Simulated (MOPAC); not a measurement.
MOPAC input (AM1):

```
AM1 FORCE THERMO(298,298) PRECISE LET CHARGE=-1 GEO-OK AUX(PRECISION=9) THREADS=1
H3Si

Si   -0.08966082 1   -0.08777356 1   -0.08814561 1
H    -0.69534473 1   -0.66732160 1    1.10493834 1
H    -0.66683301 1    1.10762806 1   -0.69152298 1
H     1.09307926 1   -0.70374054 1   -0.67796535 1
```

From the last part of the output:

```
     H    4   2.853878   0.145040   0.145040   3.006624

          HEAT OF FORMATION =      -1.824270 KCALS/MOLE

          ZERO POINT ENERGY      12.473 KCAL/MOL

           NORMAL COORDINATE ANALYSIS (Total motion = 1 Angstrom)

   Root No.       1         2         3         4         5         6

                 1 A2"     1 E'      1 E'      1 A1'     2 E'      2 E'

                 403.5     733.5     733.5    2283.9    2285.3    2285.3

           1   -0.0000   -0.0084   -0.0250   -0.0000   -0.0253   -0.0059
           2   -0.0000   -0.0257    0.0082   -0.0000    0.0058   -0.0258
           3   -0.0346    0.0000    0.0000    0.0000    0.0000    0.0000
           4    0.0000   -0.0028   -0.0083    0.3333    0.4865    0.1132
           5    0.0000    0.4863   -0.1545   -0.0000    0.0037   -0.0167
           6    0.3218   -0.0000    0.0000   -0.0000   -0.0000    0.0000
           7    0.0000    0.3327    0.2845   -0.1667    0.1590   -0.1965
           8    0.0000    0.1852    0.1717    0.2887   -0.3000    0.3171
           9    0.3218   -0.0000   -0.0000   -0.0000    0.0000    0.0000
          10    0.0000   -0.0958    0.4206   -0.1667    0.0597    0.2474
          11    0.0000    0.0452   -0.2449   -0.2887    0.1354    0.4184
          12    0.3218   -0.0000   -0.0000    0.0000   -0.0000   -0.0001

           MASS-WEIGHTED COORDINATE ANALYSIS (NORMAL COORDINATES)

   Root No.       1         2         3         4         5         6

                 1 A2"     1 E'      1 E'      1 A1'     2 E'      2 E'

                 403.5     733.5     733.5    2283.9    2285.3    2285.3

           1   -0.0000   -0.0660   -0.2122   -0.0000   -0.2128   -0.0505
           2   -0.0000   -0.2122    0.0660   -0.0000    0.0505   -0.2128
           3   -0.3118    0.0000    0.0000    0.0000    0.0000    0.0000
           4    0.0000   -0.0041   -0.0133    0.5774    0.7747    0.1840
           5    0.0000    0.7600   -0.2365   -0.0000    0.0062   -0.0260
           6    0.5486   -0.0000    0.0001   -0.0000   -0.0000    0.0000
           7    0.0000    0.5112    0.4625   -0.2887    0.2565   -0.3054
           8    0.0000    0.2842    0.2788    0.5000   -0.4832    0.4922
           9    0.5486   -0.0000   -0.0001   -0.0000    0.0000    0.0000
          10    0.0000   -0.1585    0.6709   -0.2887    0.0918    0.3881
          11    0.0000    0.0758   -0.3909   -0.5000    0.2103    0.6569
          12    0.5486   -0.0000   -0.0000    0.0001   -0.0000   -0.0001

          DESCRIPTION OF VIBRATIONS

 VIBRATION          1    1A2"        ATOM PAIR     ENERGY CONTRIBUTION    RADIAL
 FREQUENCY           403.46         Si1 -- H 4         +33.3% ( 39.8%)      0.0%
 TRANSITION DIPOLE   1.1666         Si1 -- H 3         +33.3% ( 39.8%)      0.0%
 TRAVEL (Ang.)       0.5568         Si1 -- H 2         +33.3% ( 39.8%)      0.0%
 REDUCED MASS        0.5392
 EFFECTIVE MASS      2.0206
 FORCE CONSTANT      0.0517

 VIBRATION          3    1E'         ATOM PAIR     ENERGY CONTRIBUTION    RADIAL
 FREQUENCY           733.47         Si1 -- H 4         +61.4% ( 67.2%)      0.2%
 TRANSITION DIPOLE   0.1411         Si1 -- H 3         +30.9% ( 47.6%)      4.7%
 TRAVEL (Ang.)       0.4190         Si1 -- H 2          +7.8% ( 23.9%)     30.2%
 REDUCED MASS        0.5237
 EFFECTIVE MASS      1.9018
 FORCE CONSTANT      0.1660

 VIBRATION          4    1A1'        ATOM PAIR     ENERGY CONTRIBUTION    RADIAL
 FREQUENCY          2283.93         Si1 -- H 2         +33.3% ( 56.8%)    100.0%
 TRANSITION DIPOLE   0.0000         Si1 -- H 3         +33.3% ( 56.8%)    100.0%
 TRAVEL (Ang.)       0.2964         Si1 -- H 4         +33.3% ( 56.8%)    100.0%
 REDUCED MASS        0.3360
 EFFECTIVE MASS      1.0079
 FORCE CONSTANT      1.0325

 VIBRATION          6    2E'         ATOM PAIR     ENERGY CONTRIBUTION    RADIAL
 FREQUENCY          2285.31         Si1 -- H 4         +61.0% ( 78.8%)     99.7%
 TRANSITION DIPOLE   0.2884         Si1 -- H 3         +35.2% ( 59.9%)     96.9%
 TRAVEL (Ang.)       0.2381         Si1 -- H 2          +3.8% ( 19.6%)     61.2%
 REDUCED MASS        0.5204
 EFFECTIVE MASS      1.4670
 FORCE CONSTANT      1.6014

      SYMMETRY NUMBER FOR POINT-GROUP D3h =  6

          SYSTEM IS A GROUND STATE

 H3Si

          MOLECULE IS NOT LINEAR

          THERE ARE  6 GENUINE VIBRATIONS IN THIS SYSTEM
          THIS THERMODYNAMICS CALCULATION IS LIMITED TO
          MOLECULES WHICH HAVE NO INTERNAL ROTATIONS

                    CALCULATED THERMODYNAMIC PROPERTIES
                                          *
   TEMP. (K)   PARTITION FUNCTION   H.O.F.    ENTHALPY  HEAT CAPACITY ENTROPY
                                   KCAL/MOL   CAL/MOLE    CAL/K/MOL  CAL/K/MOL

 298.00  VIB.     0.1237D+01                   317.2767     3.0057     1.4873
         ROT.     0.1037D+03                   888.2803     2.9808    12.2042
         INT.     0.1283D+03                  1205.5570     5.9865    13.6915
         TRA.     0.1677D+27                  1480.4672     4.9680    36.2352
         TOT.                       -1.824    2686.0242    10.9545    49.9267

   *: NOTE: HEATS OF FORMATION ARE RELATIVE TO THE
            ELEMENTS IN THEIR STANDARD STATE AT 298K
              (=  Standard Enthalpy of Formation).

            Hvib:  Zero-point energy is not included.
                   frequencies of less than zero cm-1 are not included.
            Hrot = (3/2)RT
            Htra = (3/2)RT + pV = (5/2)RT

            Heat capacity is Cp, not Cv

          For more information, see: HTTP://OpenMOPAC.net/Manual/thermochemistry.html

           FORCE CONSTANT IN CARTESIAN COORDINATES (Millidynes/A)

    ATOM   CHEMICAL       X               Y               Z
   NUMBER   SYMBOL  FORCE CONSTANT  FORCE CONSTANT  FORCE CONSTANT

      1      Si        4.571889        4.571889        0.261806
      2       H        2.999125        0.204504        0.029102
      3       H        0.903160        2.300469        0.029102
      4       H        0.903158        2.300470        0.029103

 **********************
 *                    *
 * JOB ENDED NORMALLY *
 *                    *
 **********************

 == MOPAC DONE ==
```

The dipole moment of an ion depends on the origin.
